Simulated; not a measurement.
Geometry (Å), basis def2-TZVPD:
```xyz
3

Si     0.13481    -0.00183     0.00000
H     -0.95884    -1.10354     0.01037
H     -0.92855     1.12914    -0.01039
```

Output of a run of the program:

```
WARN dft: RAYON_NUM_THREADS=1 ignored (pool sized by the plan → 1); use --threads N
Functional definition: PBE-QIDH
integrals: 0.02 GiB planned
416 factors; integrals over basis functions are off by at most 4.4e-4 eV
mean field: 0.15 GiB planned
mean field evaluation 1: about -7901.4883 eV, gradient 5.7e0 eV
mean field evaluation 2: about -7901.4923 eV, gradient 5.7e0 eV
mean field evaluation 4: about -7901.8828 eV, gradient 7.8e-1 eV
mean field evaluation 8: about -7901.8945 eV, gradient 1.9e-2 eV
mean field evaluation 16: about -7901.8945 eV, gradient 5.2e-5 eV
mean field -7901.89449162 eV, -290.3892664707 hartree, gradient 3.1e-6 eV, S^2 0.766869; 0 other end points of the search recorded, 0 dependent functions left out
5 core orbitals not correlated
reference -7901.89450170 eV, -290.3892668412 hartree; 4, 3 occupied and 52, 53 virtual orbitals, 416 factors
second order -3.71428176 eV of doubles, -0.00000000 eV of singles
Total energy: -7903.13259562 eV, -290.4347659535 hartree
```

### Question
Write an input that produces this run.

### Answer
Several could match; the one computed here: 
Input:
```yaml
crystal:
  periodic: [false, false, false]
  atoms:
    - {symbol: Si, position_ang: [0.13481390, -0.00182868, 0.00000152]}
    - {symbol: H, position_ang: [-0.95884006, -1.10354087, 0.01036727]}
    - {symbol: H, position_ang: [-0.92855461, 1.12914243, -0.01038861]}
basis:
  gaussian:
    orbitals: def2-TZVPD
hamiltonian:
  xc: {name: PBE-QIDH}
total_charge: -1
magnetization: {spin_polarized: true, initial_magnetization: 1}
correlation: {electrons: outside_noble_gas}
```
